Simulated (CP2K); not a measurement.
**AlNH3 (SMILES [NH2][AlH]) at UB3LYP/6-31G(d) (spherical functions)**

What is the vertical ionisation energy of AlNH3 at UB3LYP/6-31G* (spherical functions)? 

Program for the calculation: CP2K 2026.2.

2 further runs of the same task are left out: 2 set aside as unsound or not needed. Runs told in other sessions of the task aren't counted.

## Step 1: The structure to begin with

The species is AlNH3 (5 atoms), meant as a doublet with charge 0. SMILES: `[NH2][AlH]`. Geometry: relaxed at PBE0-D4/def2-TZVP. This is one conformer, not always the lowest.

Bond lengths: N1–Al2 1.774 Å, N1–H3 1.007 Å, N1–H4 1.009 Å, Al2–H5 1.604 Å. Angles: N1–Al2–H5 115.7°, Al2–N1–H3 125.4°, Al2–N1–H4 124.3°, H3–N1–H4 110.2°.

## Step 2: A single-point energy at UB3LYP/6-31G(d) (spherical functions)

run.inp

```
&FORCE_EVAL
  METHOD QUICKSTEP
  &DFT
    BASIS_SET_FILE_NAME ./6_31gs.basis
    POTENTIAL_FILE_NAME POTENTIAL
    MULTIPLICITY 2
    UKS T
    # Quickstep
    &QS
      METHOD GAPW
      EPS_DEFAULT 1.0E-10
    &END QS
    # plane-wave cutoff in Ry
    &MGRID
      CUTOFF 280
      REL_CUTOFF 50
      NGRIDS 4
    &END MGRID
    # cluster boundary conditions
    &POISSON
      PERIODIC NONE
      POISSON_SOLVER MULTIPOLE
    &END POISSON
    # SCF settings
    &SCF
      SCF_GUESS ATOMIC
      EPS_SCF 1.0E-06
      MAX_SCF 60
      ADDED_MOS 3
      &DIAGONALIZATION
        ALGORITHM STANDARD
      &END DIAGONALIZATION
      &MIXING
        METHOD DIRECT_P_MIXING
        ALPHA 0.4
      &END MIXING
    &END SCF
    # functional
    &XC
      &XC_FUNCTIONAL
        &HYB_GGA_XC_B3LYP
        &END HYB_GGA_XC_B3LYP
      &END XC_FUNCTIONAL
      # exact exchange
      &HF
        FRACTION 0.2
        &SCREENING
          EPS_SCHWARZ 1.0E-10
        &END SCREENING
        &MEMORY
          MAX_MEMORY 1050
        &END MEMORY
      &END HF
    &END XC
    # extra output
    &PRINT
      &MOMENTS
        PERIODIC F
        REFERENCE COM
        MAX_MOMENT 1
      &END MOMENTS
      &MO ON
        ENERGIES T
        OCCUPATION_NUMBERS T
        NDIGITS 6
        &EACH
          QS_SCF 0
        &END EACH
        ADD_LAST NUMERIC
      &END MO
      &LOWDIN ON
      &END LOWDIN
      &HIRSHFELD OFF
      &END HIRSHFELD
      &MO_MOLDEN ON
        NDIGITS 8
      &END MO_MOLDEN
    &END PRINT
  &END DFT
  # structure
  &SUBSYS
    &CELL
      ABC 8.8 10.5 8.4
      PERIODIC NONE
    &END CELL
    &COORD
      N      4.370250     4.321150     4.405050
      Al     5.323450     5.815850     4.350750
      H      4.635350     3.476650     4.885450
      H      3.476550     4.199150     3.952550
      H      4.678650     7.023350     3.514550
    &END COORD
    &KIND N
      BASIS_SET 6-31Gs
      POTENTIAL ALL
      LEBEDEV_GRID 194
      RADIAL_GRID 100
    &END KIND
    &KIND Al
      BASIS_SET 6-31Gs
      POTENTIAL ALL
      LEBEDEV_GRID 194
      RADIAL_GRID 100
    &END KIND
    &KIND H
      BASIS_SET 6-31Gs
      POTENTIAL ALL
      LEBEDEV_GRID 194
      RADIAL_GRID 100
    &END KIND
  &END SUBSYS
&END FORCE_EVAL

&GLOBAL
  PROJECT_NAME run
  RUN_TYPE ENERGY
  PRINT_LEVEL MEDIUM
&END GLOBAL
```

On the command line:

```console
$ OMP_NUM_THREADS=1 cp2k.psmp -i run.inp -o run.out
```

The program printed:

```text
CP2K| version string:                                       CP2K version 2026.2
[...]
 GLOBAL| Method name                                                        CP2K
[...]
 GLOBAL| Run type                                                         ENERGY
[...]
 DFT| Spin unrestricted (spin-polarized) Kohn-Sham calculation               UKS
 DFT| Multiplicity                                                             2
[...]
 DFT| Charge                                                                   0
[...]
 FUNCTIONAL| HYB_GGA_XC_B3LYP:
[...]
 QS| Method:                                                                GAPW
[...]
 QS| Density cutoff [a.u.]:                                                140.0
[...]
 QS| Relative density cutoff [a.u.]:                                        25.0
[...]
                             - Atoms:                                          5
[...]
                             - Spherical basis functions:                     38
[...]
 Number of electrons:                                                         12
[...]
     1 P_Mix/Diag. 0.40E+00    2.6     0.28345085      -299.0794973589 -2.99E+02
[...]
    14 DIIS/Diag.  0.91E-06    1.6     0.00000065      -298.9648895486 -9.04E-12
  *** SCF run converged in    14 steps ***
[...]
  Overlap energy of the core charge distribution:               0.00000045590291
  Self energy of the core charge distribution:               -157.97326486376033
  Core Hamiltonian energy:                                   -138.74433478045938
  Hartree energy:                                              46.25043824922300
  Exchange-correlation energy:                                 -6.80077750057540
  Hartree-Fock Exchange energy:                                -5.16556203608967
[...]
  Ideal and single determinant S**2 :                    0.750000       0.752162
[...]
                     Mulliken Population Analysis
 #  Atom  Element  Kind  Atomic population (alpha,beta) Net charge  Spin moment
       1     N        1         3.935433     3.931717    -0.867150     0.003716
       2     Al       2         6.765268     5.918392     0.316340     0.846876
       3     H        3         0.334678     0.338275     0.327047    -0.003597
       4     H        3         0.343477     0.327105     0.329418     0.016372
       5     H        3         0.621144     0.484511    -0.105655     0.136633
 # Total charge and spin       12.000000    11.000000    -0.000000     1.000000
[...]
  Dipole moment [Debye]
    X= -0.5035754E+00 Y= -0.1301572E+01 Z=  0.2412716E+00  Total=      1.4162943
 ENERGY| Total FORCE_EVAL ( QS ) energy [hartree]           -298.964889548612575
[...]
```

It took 24 s on 1 thread of Arm Neoverse V2, shared host; peak memory 0.58 GiB.

## Step 3: The singlet cation

molecule.inp

```
&FORCE_EVAL
 METHOD Quickstep
 &DFT
  BASIS_SET_FILE_NAME ./6_31gs.basis
  POTENTIAL_FILE_NAME POTENTIAL
  CHARGE 1
  MULTIPLICITY 1
  &QS
   METHOD GAPW
   EPS_DEFAULT 1.0E-10
  &END QS
  &MGRID
   CUTOFF 280
   REL_CUTOFF 50
   NGRIDS 4
  &END MGRID
  &POISSON
   PERIODIC NONE
   POISSON_SOLVER MULTIPOLE
  &END POISSON
  &SCF
   SCF_GUESS ATOMIC
   EPS_SCF 1.0E-06
   MAX_SCF 40
   &OT ON
    MINIMIZER DIIS
    PRECONDITIONER FULL_ALL
   &END OT
   &OUTER_SCF
    EPS_SCF 1.0E-06
    MAX_SCF 5
   &END OUTER_SCF
  &END SCF
  &XC
   &XC_FUNCTIONAL
    &HYB_GGA_XC_B3LYP
    &END HYB_GGA_XC_B3LYP
   &END XC_FUNCTIONAL
   &HF
    FRACTION 0.2
    &SCREENING
     EPS_SCHWARZ 1.0E-10
     SCREEN_ON_INITIAL_P F
    &END SCREENING
    &INTERACTION_POTENTIAL
     POTENTIAL_TYPE COULOMB
    &END INTERACTION_POTENTIAL
    &MEMORY
     MAX_MEMORY 1050
    &END MEMORY
   &END HF
  &END XC
  &PRINT
   &MOMENTS
    PERIODIC F
    REFERENCE COM
    MAX_MOMENT 1
   &END MOMENTS
   &MO_CUBES
    NLUMO 1
    NHOMO -1
    WRITE_CUBE F
   &END MO_CUBES
   &LOWDIN ON
   &END LOWDIN
   &HIRSHFELD OFF
   &END HIRSHFELD
  &END PRINT
 &END DFT
 &SUBSYS
  &CELL
   ABC [angstrom] 8.8 10.5 8.4
   PERIODIC NONE
  &END CELL
  &COORD
   N     -0.116600    -0.660800     0.175100
   Al     0.836600     0.833900     0.120800
   H      0.148500    -1.505300     0.655500
   H     -1.010300    -0.782800    -0.277400
   H      0.191800     2.041400    -0.715400
  &END COORD
  &TOPOLOGY
   &CENTER_COORDINATES
   &END CENTER_COORDINATES
  &END TOPOLOGY
  &KIND N
   BASIS_SET 6-31Gs
   POTENTIAL ALL
   LEBEDEV_GRID 194
   RADIAL_GRID 100
  &END KIND
  &KIND Al
   BASIS_SET 6-31Gs
   POTENTIAL ALL
   LEBEDEV_GRID 194
   RADIAL_GRID 100
  &END KIND
  &KIND H
   BASIS_SET 6-31Gs
   POTENTIAL ALL
   LEBEDEV_GRID 194
   RADIAL_GRID 100
  &END KIND
 &END SUBSYS
&END FORCE_EVAL

&GLOBAL
 PROJECT molecule
 RUN_TYPE ENERGY
 PRINT_LEVEL MEDIUM
&END GLOBAL
```

On the command line:

```console
$ OMP_NUM_THREADS=1 cp2k.psmp molecule.inp > molecule.out
```

The program printed:

```text
CP2K| version string:                                       CP2K version 2026.2
[...]
 GLOBAL| Method name                                                        CP2K
[...]
 GLOBAL| Run type                                                         ENERGY
[...]
 DFT| Spin restricted Kohn-Sham (RKS) calculation                            RKS
 DFT| Multiplicity                                                             1
[...]
 DFT| Charge                                                                   1
[...]
 FUNCTIONAL| HYB_GGA_XC_B3LYP:
[...]
 QS| Method:                                                                GAPW
[...]
 QS| Density cutoff [a.u.]:                                                140.0
[...]
 QS| Relative density cutoff [a.u.]:                                        25.0
[...]
                             - Atoms:                                          5
[...]
                             - Spherical basis functions:                     38
[...]
 Number of electrons:                                                         22
[...]
     1 OT DIIS     0.15E+00    1.9     1.95310279      -239.4420723052 -2.39E+02
[...]
    12 OT DIIS     0.15E+00    0.9     0.00000039      -298.6798934552 -7.14E-10
  *** SCF run converged in    12 steps ***
[...]
  Overlap energy of the core charge distribution:               0.00000045590291
  Self energy of the core charge distribution:               -157.97326486376033
  Core Hamiltonian energy:                                   -139.05448653644717
  Hartree energy:                                              46.62887271117999
  Exchange-correlation energy:                                 -6.58143847931041
  Hartree-Fock Exchange energy:                                -5.11078728016907
[...]
                     Mulliken Population Analysis
 #  Atom  Element  Kind  Atomic population                           Net charge
       1     N        1          7.814129                             -0.814129
       2     Al       2         12.059358                              0.940642
       3     H        3          0.611825                              0.388175
       4     H        3          0.592129                              0.407871
       5     H        3          0.922558                              0.077442
 # Total charge                             22.000000                  1.000000
[...]
  Dipole moment [Debye]
    X=  0.2334105E+01 Y=  0.1062020E+01 Z=  0.8903245E+00  Total=      2.7145181
[...]
 HOMO - LUMO gap [eV] :    2.865938
 ENERGY| Total FORCE_EVAL ( QS ) energy [hartree]           -298.679893455215108
[...]
```

Run time: 50 s. Hardware: 1 thread of Arm Neoverse V2, shared host; peak memory 0.48 GiB.

## Step 4: What came out

At UB3LYP/6-31G* (spherical functions):

| quantity | value |
| --- | --- |
| doublet AlNH3: total energy | -298.96489 Eh |
| doublet AlNH3: dipole moment | 1.42 D |
| doublet AlNH3: HOMO energy (highest over α and β) | -5.12 eV |
| doublet AlNH3: LUMO energy (lowest over α and β) | -2.25 eV |
| doublet AlNH3: ⟨S²⟩ | 0.752 |
| singlet cation: total energy | -298.67989 Eh |
| singlet cation: HOMO energy | -13.09 eV |
| singlet cation: LUMO energy | -10.22 eV |
| singlet cation: HOMO–LUMO gap | 2.87 eV |
| vertical ionisation energy (to the singlet cation) | 7.755 eV |

**Reading.** The vertical ionisation energy comes to 7.76 eV (748 kJ/mol). Only the singlet of the ionised species was computed; a triplet could lie lower.
